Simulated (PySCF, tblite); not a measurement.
# H6NF3, a solvent cluster as drawn: NMR shifts, interaction energy, infrared bands, spin-spin couplings and core binding energies, part 3 of 4

tblite 0.8.0 and PySCF 2.14.0. Atoms count from 0, parts from 1. The steps go on from the part before.

## 6. Counterpoise and decomposition: PBE0-D3(BJ)/def2-TZVPD

Job settings and geometry (Å):

```
{"job": {"kind": "inter", "xc": "PBE0", "basis": "def2-TZVPD", "disp": "d3bj"}, "charge": 0, "multiplicity": 1, "parts": [{"atoms": "0-3", "charge": 0, "multiplicity": 1}, {"atoms": "4-5", "charge": 0, "multiplicity": 1}, {"atoms": "6-7", "charge": 0, "multiplicity": 1}, {"atoms": "8-9", "charge": 0, "multiplicity": 1}]}
N     -0.282958     0.073865     0.235997
H      0.300760    -0.692062     0.562665
H     -1.108652    -0.302537    -0.262226
H      0.256616     0.663380    -0.392939
F     -1.363601     1.305573     2.011858
H     -0.728938     0.695962     1.132629
F     -3.502476     0.794396     1.311553
H     -2.584169     1.074777     1.698644
F     -2.821123    -0.547110    -0.566952
H     -3.206355    -0.027191     0.163591
```

Method: PBE0-D3(BJ)/def2-TZVPD interaction energy, counterpoise and uncorrected, gas phase.

Standard output:

```text
part 1, own basis, geometry of the cluster
coarse grid: 2928 points
cycle   1  E = -56.4891491803  dE = -1.109e-01  |g| = 3.670e-01  |ddm| = 1.100e+00
cycle   2  E = -56.4625005249  dE =  2.665e-02  |g| = 5.159e-01  |ddm| = 4.354e-01
cycle   3  E = -56.5192513847  dE = -5.675e-02  |g| = 1.561e-02  |ddm| = 2.440e-01
cycle   4  E = -56.5192990066  dE = -4.762e-05  |g| = 3.455e-03  |ddm| = 8.649e-03
cycle   5  E = -56.5193013281  dE = -2.321e-06  |g| = 3.324e-04  |ddm| = 2.139e-03
final grid: 27112 points
cycle   6  E = -56.5140940458  dE = -1.367e-05  |g| = 5.482e-03  |ddm| = 1.383e-02
cycle   7  E = -56.5140886575  dE =  5.388e-06  |g| = 7.575e-03  |ddm| = 5.749e-03
cycle   8  E = -56.5141001113  dE = -1.145e-05  |g| = 1.317e-04  |ddm| = 3.376e-03
cycle   9  E = -56.5141001153  dE = -4.030e-09  |g| = 3.573e-05  |ddm| = 9.024e-05
cycle  10  E = -56.5141001156  dE = -3.530e-10  |g| = 3.844e-06  |ddm| = 2.904e-05
converged SCF energy = -56.5141001156

part 2, own basis, geometry of the cluster
coarse grid: 1712 points
cycle   1  E = -100.2598372067  dE = -1.296e-01  |g| = 5.850e-01  |ddm| = 5.671e-01
cycle   2  E = -100.0520002472  dE =  2.078e-01  |g| = 1.285e+00  |ddm| = 7.758e-01
cycle   3  E = -100.3321367424  dE = -2.801e-01  |g| = 3.480e-02  |ddm| = 4.954e-01
cycle   4  E = -100.3323210779  dE = -1.843e-04  |g| = 1.314e-02  |ddm| = 1.262e-02
cycle   5  E = -100.3323446408  dE = -2.356e-05  |g| = 2.459e-03  |ddm| = 3.901e-03
cycle   6  E = -100.3323458757  dE = -1.235e-06  |g| = 1.844e-04  |ddm| = 1.216e-03
final grid: 16976 points
cycle   7  E = -100.3362041252  dE = -2.105e-05  |g| = 9.734e-04  |ddm| = 5.961e-03
cycle   8  E = -100.3362040717  dE =  5.349e-08  |g| = 1.166e-03  |ddm| = 8.763e-04
cycle   9  E = -100.3362042778  dE = -2.060e-07  |g| = 3.154e-04  |ddm| = 5.522e-04
cycle  10  E = -100.3362042916  dE = -1.381e-08  |g| = 1.727e-05  |ddm| = 1.042e-04
cycle  11  E = -100.3362042916  dE = -4.096e-11  |g| = 5.570e-06  |ddm| = 7.820e-06
converged SCF energy = -100.3362042916

part 3, own basis, geometry of the cluster
coarse grid: 1712 points
cycle   1  E = -100.3334894172  dE = -9.618e-02  |g| = 5.126e-01  |ddm| = 5.983e-01
cycle   2  E = -100.2670309713  dE =  6.646e-02  |g| = 8.649e-01  |ddm| = 5.703e-01
cycle   3  E = -100.3803446759  dE = -1.133e-01  |g| = 2.502e-02  |ddm| = 3.342e-01
cycle   4  E = -100.3804413888  dE = -9.671e-05  |g| = 6.284e-03  |ddm| = 1.112e-02
cycle   5  E = -100.3804461169  dE = -4.728e-06  |g| = 5.239e-04  |ddm| = 1.932e-03
final grid: 16976 points
cycle   6  E = -100.3836757513  dE = -2.570e-05  |g| = 1.351e-03  |ddm| = 8.028e-03
cycle   7  E = -100.3836755789  dE =  1.723e-07  |g| = 1.683e-03  |ddm| = 1.077e-03
cycle   8  E = -100.3836759718  dE = -3.929e-07  |g| = 1.989e-04  |ddm| = 6.803e-04
cycle   9  E = -100.3836759774  dE = -5.650e-09  |g| = 8.810e-06  |ddm| = 7.419e-05
cycle  10  E = -100.3836759775  dE = -8.356e-12  |g| = 1.189e-06  |ddm| = 2.854e-06
converged SCF energy = -100.3836759775

part 4, own basis, geometry of the cluster
coarse grid: 1712 points
cycle   1  E = -100.3472691490  dE = -6.925e-02  |g| = 5.019e-01  |ddm| = 6.100e-01
cycle   2  E = -100.2969899001  dE =  5.028e-02  |g| = 7.946e-01  |ddm| = 5.368e-01
cycle   3  E = -100.3899504129  dE = -9.296e-02  |g| = 2.405e-02  |ddm| = 3.082e-01
cycle   4  E = -100.3900366556  dE = -8.624e-05  |g| = 5.098e-03  |ddm| = 1.050e-02
cycle   5  E = -100.3900396696  dE = -3.014e-06  |g| = 4.147e-04  |ddm| = 1.538e-03
final grid: 16976 points
cycle   6  E = -100.3918909023  dE = -2.403e-05  |g| = 2.184e-03  |ddm| = 8.456e-03
cycle   7  E = -100.3918903011  dE =  6.012e-07  |g| = 3.029e-03  |ddm| = 1.842e-03
cycle   8  E = -100.3918915662  dE = -1.265e-06  |g| = 1.050e-04  |ddm| = 1.127e-03
cycle   9  E = -100.3918915677  dE = -1.496e-09  |g| = 1.869e-05  |ddm| = 4.074e-05
cycle  10  E = -100.3918915677  dE = -4.853e-11  |g| = 2.785e-06  |ddm| = 8.694e-06
converged SCF energy = -100.3918915677

part 1, own basis, relaxed alone
coarse grid: 2928 points
cycle   1  E = -56.4893349225  dE = -9.637e-02  |g| = 3.706e-01  |ddm| = 1.101e+00
cycle   2  E = -56.4629128962  dE =  2.642e-02  |g| = 5.179e-01  |ddm| = 4.435e-01
cycle   3  E = -56.5200080279  dE = -5.710e-02  |g| = 1.576e-02  |ddm| = 2.488e-01
cycle   4  E = -56.5200565985  dE = -4.857e-05  |g| = 3.353e-03  |ddm| = 8.658e-03
cycle   5  E = -56.5200587688  dE = -2.170e-06  |g| = 3.225e-04  |ddm| = 2.234e-03
final grid: 27112 points
cycle   6  E = -56.5150239356  dE = -1.161e-05  |g| = 5.584e-03  |ddm| = 1.580e-02
cycle   7  E = -56.5150185275  dE =  5.408e-06  |g| = 7.643e-03  |ddm| = 5.975e-03
cycle   8  E = -56.5150301622  dE = -1.163e-05  |g| = 1.348e-04  |ddm| = 3.445e-03
cycle   9  E = -56.5150301662  dE = -4.025e-09  |g| = 3.216e-05  |ddm| = 9.757e-05
cycle  10  E = -56.5150301665  dE = -2.820e-10  |g| = 3.560e-06  |ddm| = 2.452e-05
converged SCF energy = -56.5150301665

part 2, own basis, relaxed alone
coarse grid: 1712 points
cycle   1  E = -100.3541274461  dE = -3.605e-02  |g| = 4.957e-01  |ddm| = 6.253e-01
cycle   2  E = -100.3146093255  dE =  3.952e-02  |g| = 7.430e-01  |ddm| = 5.125e-01
cycle   3  E = -100.3938511380  dE = -7.924e-02  |g| = 2.284e-02  |ddm| = 2.892e-01
cycle   4  E = -100.3939266961  dE = -7.556e-05  |g| = 4.205e-03  |ddm| = 9.787e-03
cycle   5  E = -100.3939286800  dE = -1.984e-06  |g| = 3.556e-04  |ddm| = 1.247e-03
final grid: 16976 points
cycle   6  E = -100.3948397512  dE = -1.858e-05  |g| = 3.999e-03  |ddm| = 7.530e-03
cycle   7  E = -100.3948378239  dE =  1.927e-06  |g| = 5.501e-03  |ddm| = 3.354e-03
cycle   8  E = -100.3948419171  dE = -4.093e-06  |g| = 9.903e-05  |ddm| = 2.014e-03
cycle   9  E = -100.3948419184  dE = -1.272e-09  |g| = 1.775e-05  |ddm| = 3.915e-05
cycle  10  E = -100.3948419184  dE = -4.796e-11  |g| = 3.060e-06  |ddm| = 1.024e-05
converged SCF energy = -100.3948419184

part 3, own basis, relaxed alone: E = -100.3948419184 (as before)

part 4, own basis, relaxed alone: E = -100.3948419184 (as before)

cluster
final grid: 78040 points
cycle   1  E = -357.7509971092  dE = -2.267e-01  |g| = 2.107e-01  |ddm| = 1.180e+00
cycle   2  E = -357.7563050895  dE = -5.308e-03  |g| = 1.882e-01  |ddm| = 3.192e-01
cycle   3  E = -357.7611454458  dE = -4.840e-03  |g| = 6.046e-02  |ddm| = 1.231e-01
cycle   4  E = -357.7616937867  dE = -5.483e-04  |g| = 1.302e-02  |ddm| = 3.922e-02
cycle   5  E = -357.7617163741  dE = -2.259e-05  |g| = 7.940e-03  |ddm| = 1.233e-02
cycle   6  E = -357.7617250350  dE = -8.661e-06  |g| = 7.925e-04  |ddm| = 3.834e-03
cycle   7  E = -357.7617251188  dE = -8.382e-08  |g| = 2.034e-04  |ddm| = 4.784e-04
cycle   8  E = -357.7617251239  dE = -5.150e-09  |g| = 9.462e-05  |ddm| = 1.394e-04
cycle   9  E = -357.7617251252  dE = -1.275e-09  |g| = 1.286e-05  |ddm| = 5.048e-05
cycle  10  E = -357.7617251252  dE = -2.331e-11  |g| = 5.730e-06  |ddm| = 8.934e-06
converged SCF energy = -357.7617251252

part 1 in the basis of the cluster
final grid: 78040 points
cycle   1  E = -56.5144776601  dE = -3.855e-04  |g| = 2.242e-03  |ddm| = 9.449e-01
cycle   2  E = -56.5144800685  dE = -2.408e-06  |g| = 1.496e-03  |ddm| = 7.136e-02
cycle   3  E = -56.5144804099  dE = -3.415e-07  |g| = 8.218e-04  |ddm| = 5.007e-03
cycle   4  E = -56.5144805488  dE = -1.389e-07  |g| = 2.209e-05  |ddm| = 2.033e-03
cycle   5  E = -56.5144805490  dE = -1.251e-10  |g| = 4.988e-06  |ddm| = 4.129e-05
converged SCF energy = -56.5144805490

part 2 in the basis of the cluster
final grid: 78040 points
cycle   1  E = -100.3365560318  dE = -3.530e-04  |g| = 1.729e-03  |ddm| = 4.620e-01
cycle   2  E = -100.3365567683  dE = -7.365e-07  |g| = 7.770e-04  |ddm| = 2.258e-02
cycle   3  E = -100.3365567159  dE =  5.246e-08  |g| = 1.012e-03  |ddm| = 1.611e-03
cycle   4  E = -100.3365568743  dE = -1.584e-07  |g| = 5.443e-05  |ddm| = 4.554e-04
cycle   5  E = -100.3365568748  dE = -4.852e-10  |g| = 3.531e-06  |ddm| = 3.125e-05
converged SCF energy = -100.3365568748

part 3 in the basis of the cluster
final grid: 78040 points
cycle   1  E = -100.3838787688  dE = -2.062e-04  |g| = 1.143e-03  |ddm| = 2.906e-01
cycle   2  E = -100.3838791528  dE = -3.840e-07  |g| = 3.006e-04  |ddm| = 1.265e-02
cycle   3  E = -100.3838791456  dE =  7.132e-09  |g| = 3.956e-04  |ddm| = 9.170e-04
cycle   4  E = -100.3838791680  dE = -2.236e-08  |g| = 2.483e-05  |ddm| = 1.504e-04
cycle   5  E = -100.3838791681  dE = -8.410e-11  |g| = 1.335e-06  |ddm| = 1.376e-05
converged SCF energy = -100.3838791681

part 4 in the basis of the cluster
final grid: 78040 points
cycle   1  E = -100.3920168856  dE = -1.293e-04  |g| = 8.625e-04  |ddm| = 2.773e-01
cycle   2  E = -100.3920171515  dE = -2.660e-07  |g| = 2.024e-04  |ddm| = 1.364e-02
cycle   3  E = -100.3920171490  dE =  2.570e-09  |g| = 2.615e-04  |ddm| = 9.558e-04
cycle   4  E = -100.3920171585  dE = -9.538e-09  |g| = 1.520e-05  |ddm| = 1.071e-04
cycle   5  E = -100.3920171585  dE = -3.068e-11  |g| = 7.852e-07  |ddm| = 1.076e-05
converged SCF energy = -100.3920171585

Interaction energy (kcal/mol)
  counterpoise      -86.155
  uncorrected       -86.832
  dispersion part    -1.572
  deformation        46.228
  binding           -39.927

Decomposition of the uncorrected value (kcal/mol)
  electrostatic    -106.627
  Pauli             170.386
  orbital          -149.019
  dispersion         -1.572

Charge of each part in the cluster: 0.212 -0.114 -0.062 -0.036
```

It took 42 s on 1 thread of Arm Neoverse N1, shared host; peak memory 0.65 GiB.

In short: -86.16 kcal/mol with counterpoise, basis-set superposition error 0.68.

At this geometry H5 has moved to N0 of another part (1.18 Å), so this energy is mostly that of cutting a chemical bond between strained fragments, not an intermolecular interaction.

## 7. Counterpoise and decomposition: MP2/def2-TZVPD

Job settings and geometry (Å):

```
{"job": {"kind": "inter", "xc": "MP2", "basis": "def2-TZVPD"}, "charge": 0, "multiplicity": 1, "parts": [{"atoms": "0-3", "charge": 0, "multiplicity": 1}, {"atoms": "4-5", "charge": 0, "multiplicity": 1}, {"atoms": "6-7", "charge": 0, "multiplicity": 1}, {"atoms": "8-9", "charge": 0, "multiplicity": 1}]}
N     -0.282958     0.073865     0.235997
H      0.300760    -0.692062     0.562665
H     -1.108652    -0.302537    -0.262226
H      0.256616     0.663380    -0.392939
F     -1.363601     1.305573     2.011858
H     -0.728938     0.695962     1.132629
F     -3.502476     0.794396     1.311553
H     -2.584169     1.074777     1.698644
F     -2.821123    -0.547110    -0.566952
H     -3.206355    -0.027191     0.163591
```

Method: MP2/def2-TZVPD interaction energy, counterpoise and uncorrected, gas phase.

Standard output:

```text
part 1, own basis, geometry of the cluster
final grid: 27112 points
cycle   1  E = -56.2052429801  dE = -1.863e-01  |g| = 2.244e-01  |ddm| = 1.072e+00
cycle   2  E = -56.2166365216  dE = -1.139e-02  |g| = 7.596e-02  |ddm| = 1.361e-01
cycle   3  E = -56.2177873685  dE = -1.151e-03  |g| = 2.448e-02  |ddm| = 3.893e-02
cycle   4  E = -56.2179451984  dE = -1.578e-04  |g| = 4.985e-03  |ddm| = 1.719e-02
cycle   5  E = -56.2179578474  dE = -1.265e-05  |g| = 1.060e-03  |ddm| = 6.883e-03
cycle   6  E = -56.2179589461  dE = -1.099e-06  |g| = 2.912e-04  |ddm| = 3.165e-03
cycle   7  E = -56.2179590425  dE = -9.637e-08  |g| = 5.119e-05  |ddm| = 1.049e-03
cycle   8  E = -56.2179590448  dE = -2.333e-09  |g| = 4.951e-06  |ddm| = 1.191e-04
cycle   9  E = -56.2179590448  dE = -1.678e-11  |g| = 6.784e-07  |ddm| = 2.285e-05
converged SCF energy = -56.2179590448

part 2, own basis, geometry of the cluster
final grid: 16976 points
cycle   1  E = -99.9365463258  dE = -3.431e-01  |g| = 4.888e-01  |ddm| = 5.531e-01
cycle   2  E = -99.9667002897  dE = -3.015e-02  |g| = 4.148e-01  |ddm| = 3.581e-01
cycle   3  E = -99.9898398464  dE = -2.314e-02  |g| = 3.869e-02  |ddm| = 1.367e-01
cycle   4  E = -99.9905589277  dE = -7.191e-04  |g| = 1.624e-02  |ddm| = 2.852e-02
cycle   5  E = -99.9907189747  dE = -1.600e-04  |g| = 3.349e-03  |ddm| = 1.772e-02
cycle   6  E = -99.9907283899  dE = -9.415e-06  |g| = 6.109e-04  |ddm| = 5.305e-03
cycle   7  E = -99.9907286266  dE = -2.367e-07  |g| = 6.608e-05  |ddm| = 9.713e-04
cycle   8  E = -99.9907286278  dE = -1.189e-09  |g| = 6.659e-06  |ddm| = 5.969e-05
cycle   9  E = -99.9907286278  dE = -2.125e-11  |g| = 6.903e-07  |ddm| = 8.261e-06
converged SCF energy = -99.9907286278

part 3, own basis, geometry of the cluster
final grid: 16976 points
cycle   1  E = -100.0133362015  dE = -2.599e-01  |g| = 4.257e-01  |ddm| = 5.799e-01
cycle   2  E = -100.0373563506  dE = -2.402e-02  |g| = 2.844e-01  |ddm| = 2.813e-01
cycle   3  E = -100.0477135860  dE = -1.036e-02  |g| = 2.622e-02  |ddm| = 9.714e-02
cycle   4  E = -100.0479425403  dE = -2.290e-04  |g| = 9.510e-03  |ddm| = 1.593e-02
cycle   5  E = -100.0479877892  dE = -4.525e-05  |g| = 2.176e-03  |ddm| = 8.641e-03
cycle   6  E = -100.0479911580  dE = -3.369e-06  |g| = 3.303e-04  |ddm| = 3.105e-03
cycle   7  E = -100.0479912301  dE = -7.210e-08  |g| = 2.481e-05  |ddm| = 5.912e-04
cycle   8  E = -100.0479912304  dE = -2.413e-10  |g| = 2.821e-06  |ddm| = 3.001e-05
converged SCF energy = -100.0479912304

part 4, own basis, geometry of the cluster
final grid: 16976 points
cycle   1  E = -100.0283818655  dE = -2.161e-01  |g| = 4.117e-01  |ddm| = 5.906e-01
cycle   2  E = -100.0506445840  dE = -2.226e-02  |g| = 2.561e-01  |ddm| = 2.658e-01
cycle   3  E = -100.0588999265  dE = -8.255e-03  |g| = 2.466e-02  |ddm| = 8.823e-02
cycle   4  E = -100.0590610565  dE = -1.611e-04  |g| = 7.734e-03  |ddm| = 1.386e-02
cycle   5  E = -100.0590883471  dE = -2.729e-05  |g| = 1.817e-03  |ddm| = 6.640e-03
cycle   6  E = -100.0590905165  dE = -2.169e-06  |g| = 2.748e-04  |ddm| = 2.453e-03
cycle   7  E = -100.0590905666  dE = -5.003e-08  |g| = 2.099e-05  |ddm| = 5.023e-04
cycle   8  E = -100.0590905668  dE = -1.975e-10  |g| = 2.537e-06  |ddm| = 2.661e-05
converged SCF energy = -100.0590905668

part 1, own basis, relaxed alone
final grid: 27112 points
cycle   1  E = -56.2058931622  dE = -1.621e-01  |g| = 2.298e-01  |ddm| = 1.073e+00
cycle   2  E = -56.2178835530  dE = -1.199e-02  |g| = 7.796e-02  |ddm| = 1.404e-01
cycle   3  E = -56.2190888094  dE = -1.205e-03  |g| = 2.444e-02  |ddm| = 4.021e-02
cycle   4  E = -56.2192481358  dE = -1.593e-04  |g| = 5.225e-03  |ddm| = 1.749e-02
cycle   5  E = -56.2192622678  dE = -1.413e-05  |g| = 1.112e-03  |ddm| = 7.204e-03
cycle   6  E = -56.2192634874  dE = -1.220e-06  |g| = 2.935e-04  |ddm| = 3.286e-03
cycle   7  E = -56.2192635821  dE = -9.468e-08  |g| = 4.961e-05  |ddm| = 9.839e-04
cycle   8  E = -56.2192635842  dE = -2.082e-09  |g| = 4.563e-06  |ddm| = 1.082e-04
cycle   9  E = -56.2192635842  dE = -1.366e-11  |g| = 5.841e-07  |ddm| = 2.273e-05
converged SCF energy = -56.2192635842

part 2, own basis, relaxed alone
final grid: 16976 points
cycle   1  E = -100.0371201833  dE = -1.649e-01  |g| = 4.007e-01  |ddm| = 6.032e-01
cycle   2  E = -100.0578878276  dE = -2.077e-02  |g| = 2.336e-01  |ddm| = 2.533e-01
cycle   3  E = -100.0646341770  dE = -6.746e-03  |g| = 2.356e-02  |ddm| = 8.091e-02
cycle   4  E = -100.0647516046  dE = -1.174e-04  |g| = 6.199e-03  |ddm| = 1.253e-02
cycle   5  E = -100.0647673163  dE = -1.571e-05  |g| = 1.459e-03  |ddm| = 5.121e-03
cycle   6  E = -100.0647685892  dE = -1.273e-06  |g| = 2.290e-04  |ddm| = 1.848e-03
cycle   7  E = -100.0647686236  dE = -3.438e-08  |g| = 1.958e-05  |ddm| = 4.211e-04
cycle   8  E = -100.0647686238  dE = -1.853e-10  |g| = 2.360e-06  |ddm| = 2.495e-05
converged SCF energy = -100.0647686238

part 3, own basis, relaxed alone: E = -100.0647686238 (as before)

part 4, own basis, relaxed alone: E = -100.0647686238 (as before)

cluster
final grid: 8040 points
cycle   1  E = -356.4102768945  dE = -1.928e-01  |g| = 2.239e-01  |ddm| = 9.818e-01
cycle   2  E = -356.4347732960  dE = -2.450e-02  |g| = 9.956e-02  |ddm| = 3.409e-01
cycle   3  E = -356.4402365323  dE = -5.463e-03  |g| = 4.679e-02  |ddm| = 1.948e-01
cycle   4  E = -356.4409727048  dE = -7.362e-04  |g| = 1.122e-02  |ddm| = 6.588e-02
cycle   5  E = -356.4410249929  dE = -5.229e-05  |g| = 3.055e-03  |ddm| = 1.852e-02
cycle   6  E = -356.4410277331  dE = -2.740e-06  |g| = 8.986e-04  |ddm| = 4.321e-03
cycle   7  E = -356.4410279470  dE = -2.139e-07  |g| = 2.166e-04  |ddm| = 1.225e-03
cycle   8  E = -356.4410279673  dE = -2.024e-08  |g| = 5.647e-05  |ddm| = 5.152e-04
cycle   9  E = -356.4410279682  dE = -9.335e-10  |g| = 1.945e-05  |ddm| = 7.394e-05
converged SCF energy = -356.4410279682

part 1 in the basis of the cluster
final grid: 8040 points
cycle   1  E = -56.2182587825  dE = -2.997e-04  |g| = 4.338e-03  |ddm| = 7.009e-01
cycle   2  E = -56.2182688581  dE = -1.008e-05  |g| = 8.842e-04  |ddm| = 1.212e-01
cycle   3  E = -56.2182694185  dE = -5.603e-07  |g| = 1.579e-04  |ddm| = 2.481e-02
cycle   4  E = -56.2182694294  dE = -1.094e-08  |g| = 6.471e-05  |ddm| = 6.168e-04
cycle   5  E = -56.2182694315  dE = -2.106e-09  |g| = 1.657e-05  |ddm| = 2.287e-04
cycle   6  E = -56.2182694317  dE = -2.264e-10  |g| = 2.241e-06  |ddm| = 5.427e-05
converged SCF energy = -56.2182694317

part 2 in the basis of the cluster
final grid: 8040 points
cycle   1  E = -99.9910508013  dE = -3.200e-04  |g| = 4.055e-03  |ddm| = 3.976e-01
cycle   2  E = -99.9910554454  dE = -4.644e-06  |g| = 6.149e-04  |ddm| = 5.540e-02
cycle   3  E = -99.9910555916  dE = -1.462e-07  |g| = 1.008e-04  |ddm| = 8.909e-03
cycle   4  E = -99.9910555948  dE = -3.141e-09  |g| = 6.931e-05  |ddm| = 3.497e-04
cycle   5  E = -99.9910555957  dE = -8.922e-10  |g| = 1.325e-05  |ddm| = 1.033e-04
converged SCF energy = -99.9910555957

part 3 in the basis of the cluster
final grid: 8040 points
cycle   1  E = -100.0481873500  dE = -1.953e-04  |g| = 3.072e-03  |ddm| = 2.557e-01
cycle   2  E = -100.0481900028  dE = -2.653e-06  |g| = 4.439e-04  |ddm| = 3.054e-02
cycle   3  E = -100.0481900790  dE = -7.614e-08  |g| = 4.064e-05  |ddm| = 4.753e-03
cycle   4  E = -100.0481900797  dE = -7.153e-10  |g| = 1.263e-05  |ddm| = 2.394e-04
converged SCF energy = -100.0481900797

part 4 in the basis of the cluster
final grid: 8040 points
cycle   1  E = -100.0592148834  dE = -1.248e-04  |g| = 2.504e-03  |ddm| = 2.315e-01
cycle   2  E = -100.0592168572  dE = -1.974e-06  |g| = 3.830e-04  |ddm| = 3.016e-02
cycle   3  E = -100.0592169151  dE = -5.791e-08  |g| = 2.847e-05  |ddm| = 5.369e-03
cycle   4  E = -100.0592169155  dE = -3.427e-10  |g| = 7.393e-06  |ddm| = 2.730e-04
converged SCF energy = -100.0592169155

Interaction energy (kcal/mol)
  counterpoise      -75.354
  uncorrected       -79.269
  dispersion part     0.000
  deformation        44.323
  binding           -31.031

Decomposition of the uncorrected value (kcal/mol)
  electrostatic    -108.028
  Pauli             169.724
  orbital          -140.296
  dispersion          0.000
  correlation        -0.670

Charge of each part in the cluster: 0.206 -0.119 -0.058 -0.029
```

Run time: 12 s. Hardware: 1 thread of Arm Neoverse N1, shared host; peak memory 0.43 GiB.

In short: -75.35 kcal/mol with counterpoise, basis-set superposition error 3.92.

At this geometry H5 has moved to N0 of another part (1.18 Å), so this energy is mostly that of cutting a chemical bond between strained fragments, not an intermolecular interaction.

(Part 3 of 4 ends here.)
